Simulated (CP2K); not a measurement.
**C2HClS (SMILES S=C=CCl): GFN2-xTB**

Aim: the vertical electron affinity of C2HClS at GFN2-xTB, from 2 runs. 

Program for the calculation: CP2K 2026.2.

2 further runs of the same task are left out: 2 set aside as unsound or not needed.

### 1 The system as given

C2HClS: 5 atoms, total charge 0, spin state singlet. As SMILES, `S=C=CCl`. Geometry: relaxed at GFN2-xTB.

Bond lengths: S1–C2 1.554 Å, C2–C3 1.299 Å, C3–Cl4 1.742 Å, C3–H5 1.077 Å. Angles: S1–C2–C3 179.5°, C2–C3–Cl4 122.0°, C2–C3–H5 123.4°, Cl4–C3–H5 114.6°.

### 2 The energy at GFN2-xTB

Contents of molecule.pdb:

```
HETATM    1 S    MOL A   1      -1.130  -1.522   1.353  1.00  0.00           S
HETATM    2 C    MOL A   1      -0.315  -0.527   0.481  1.00  0.00           C
HETATM    3 C    MOL A   1       0.375   0.301  -0.244  1.00  0.00           C
HETATM    4 Cl   MOL A   1      -0.377   1.359  -1.406  1.00  0.00          CL
HETATM    5 H    MOL A   1       1.447   0.390  -0.185  1.00  0.00           H
END
```

Contents of qs.inp:

```
&GLOBAL
 PROJECT qs
 RUN_TYPE ENERGY
 PRINT_LEVEL MEDIUM
&END

&FORCE_EVAL
 METHOD QUICKSTEP
 &DFT
  CHARGE 0
  MULTIPLICITY 1
  &QS
   METHOD XTB
   EPS_DEFAULT 1.0E-10
   &XTB
    GFN_TYPE TBLITE
    &TBLITE
     METHOD GFN2
    &END
    CHECK_ATOMIC_CHARGES F
   &END
  &END
  &POISSON
   PERIODIC NONE
   POISSON_SOLVER ANALYTIC
  &END
  &SCF
   SCF_GUESS ATOMIC
   EPS_SCF 1.0E-06
   MAX_SCF 150
   ADDED_MOS 2
   &DIAGONALIZATION
    ALGORITHM STANDARD
   &END
   &MIXING
    METHOD DIRECT_P_MIXING
    ALPHA 0.4
   &END
   &SMEAR ON
    METHOD FERMI_DIRAC
    ELECTRONIC_TEMPERATURE [K] 300
   &END
  &END
  &PRINT
   &MOMENTS
    PERIODIC F
    REFERENCE COM
    MAX_MOMENT 1
   &END
   &MO ON
    ENERGIES T
    OCCUPATION_NUMBERS T
    NDIGITS 6
    &EACH
     QS_SCF 0
    &END
    ADD_LAST NUMERIC
   &END
   &HIRSHFELD OFF
   &END
  &END
 &END
 &SUBSYS
  &CELL
   ABC [angstrom] 10.6 10.9 10.8
   PERIODIC NONE
  &END
  &TOPOLOGY
   COORD_FILE_NAME molecule.pdb
   COORD_FILE_FORMAT PDB
   CONN_FILE_FORMAT OFF
   &CENTER_COORDINATES
   &END
  &END
 &END
&END
```

The run is started by

```console
OMP_NUM_THREADS=1 cp2k.psmp -i qs.inp > qs.out 2>&1
```

Output:

```text
CP2K| version string:                                       CP2K version 2026.2
[...]
 GLOBAL| Method name                                                        CP2K
[...]
 GLOBAL| Run type                                                         ENERGY
[...]
                             - Atoms:                                          5
[...]
                             - Spherical basis functions:                     27
[...]
 Number of electrons:                                                         22
[...]
  *** SCF run converged in    17 steps ***
[...]
  Fermi energy:                                                -0.35340532156257
[...]
 TB_DIPOLE| Moment [Debye]          1.11092770      -0.51507284       0.66987067
 TB_DIPOLE| Derivative [a.u.]       0.00000000       0.00000000       0.00000000
[...]
 ENERGY| Total FORCE_EVAL ( QS ) energy [hartree]            -12.517898079422730
[...]
```

Run time: 0.26 s. Hardware: 1 thread of Arm Neoverse V1, shared host.

### 3 The doublet anion at the same level

molecule.pdb is that of step 2.

Contents of calc.inp:

```
&GLOBAL
   PROJECT_NAME calc
   RUN_TYPE ENERGY
   PRINT_LEVEL MEDIUM
&END GLOBAL

&FORCE_EVAL
   METHOD QS
   &DFT
      CHARGE -1
      MULTIPLICITY 2
      UNRESTRICTED_KOHN_SHAM T
      &QS
         METHOD XTB
         EPS_DEFAULT 1.0E-10
         &XTB
            GFN_TYPE TBLITE
            &TBLITE
               METHOD GFN2
            &END TBLITE
            CHECK_ATOMIC_CHARGES F
         &END XTB
      &END QS
      &POISSON
         PERIODIC NONE
         POISSON_SOLVER ANALYTIC
      &END POISSON
      &SCF
         SCF_GUESS ATOMIC
         EPS_SCF 1.0E-06
         MAX_SCF 150
         ADDED_MOS 4
         &DIAGONALIZATION
            ALGORITHM STANDARD
         &END DIAGONALIZATION
         &MIXING
            METHOD DIRECT_P_MIXING
            ALPHA 0.4
         &END MIXING
      &END SCF
      &PRINT
         &MOMENTS
            PERIODIC F
            REFERENCE COM
            MAX_MOMENT 1
         &END MOMENTS
         &MO ON
            ENERGIES T
            OCCUPATION_NUMBERS T
            NDIGITS 6
            &EACH
               QS_SCF 0
            &END EACH
            ADD_LAST NUMERIC
         &END MO
         &HIRSHFELD OFF
         &END HIRSHFELD
      &END PRINT
   &END DFT
   &SUBSYS
      &CELL
         ABC 10.6 10.9 10.8
         PERIODIC NONE
      &END CELL
      &TOPOLOGY
         COORD_FILE_NAME molecule.pdb
         COORD_FILE_FORMAT PDB
         CONN_FILE_FORMAT OFF
         &CENTER_COORDINATES
         &END CENTER_COORDINATES
      &END TOPOLOGY
   &END SUBSYS
&END FORCE_EVAL
```

The run is started by

```console
OMP_NUM_THREADS=1 cp2k.psmp calc.inp > calc.out
```

Output:

```text
CP2K| version string:                                       CP2K version 2026.2
[...]
 GLOBAL| Method name                                                        CP2K
[...]
 GLOBAL| Run type                                                         ENERGY
[...]
                             - Atoms:                                          5
[...]
                             - Spherical basis functions:                     27
[...]
 Number of electrons:                                                         12
[...]
  *** SCF run converged in    16 steps ***
[...]
  Fermi energy:                                                -0.08355745186201
[...]
 TB_DIPOLE| Moment [Debye]          1.05394442       1.67801457      -1.51687164
 TB_DIPOLE| Derivative [a.u.]       0.00000000       0.00000000       0.00000000
[...]
 ENERGY| Total FORCE_EVAL ( QS ) energy [hartree]            -12.726795668149974
[...]
```

It took 0.28 s on 1 thread of Arm Neoverse V1, shared host.

### 4 What came out

At GFN2-xTB:

| quantity | value |
| --- | --- |
| singlet C2HClS: total energy | -12.51790 Eh |
| singlet C2HClS: dipole moment (from atomic charges alone) | 1.40 D |
| singlet C2HClS: HOMO energy | -10.40 eV |
| singlet C2HClS: LUMO energy | -8.84 eV |
| singlet C2HClS: HOMO–LUMO gap | 1.56 eV |
| doublet anion: total energy | -12.72680 Eh |
| doublet anion: HOMO energy (highest over α and β) | -2.51 eV |
| doublet anion: LUMO energy (lowest over α and β) | -2.04 eV |
| vertical electron affinity (to the doublet anion) | 5.684 eV |

What this shows: At fixed nuclei the extra electron is bound by 5.68 eV (131 kcal/mol). A minimal valence basis can't be trusted even for the sign of an electron affinity. xTB total energies overstate such differences by several eV unless an empirical shift is taken off; none is applied here. The dipole (singlet C2HClS) comes from point charges on the atoms alone, without atomic dipoles, so it is partial.
